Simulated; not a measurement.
System: hcp Zn. Method: r²SCAN (plane waves, PAW).

Numerical settings: plane-wave cutoff 600 eV, 30×30×14 k mesh (along the axes of the cell as run), Fermi–Dirac smearing of the program's default width, scalar-relativistic PAW data made under PBE.

Computed at the level's own relaxed cell.

Hill averages of the elastic tensor: K = 79.6 GPa, G = 52.7 GPa. Volume 14.470 Å³/atom, mean atomic mass 65.409 u.

Q: Work out the density, the sound velocities of a polycrystal and the elastic Debye temperature, and Pugh's ratio at this level.

A: ρ = 1.66054 × 65.409/14.470 = 7.506 g/cm³. v_l = √[(K + 4G/3)/ρ] = 4.468 km/s and v_t = √(G/ρ) = 2.650 km/s. The mean follows from 3/v_m³ = 1/v_l³ + 2/v_t³: v_m = 2.935 km/s. Θ_D = (ħ/k_B) v_m (6π²/V)^(1/3) = 76.38 K Å s/km × 2.935 × 1.5995 Å⁻¹ = 359 K, counting all atoms of the cell. K/G = 1.51, to be set beside Pugh's rough bound of 1.75 between brittle and ductile metals.
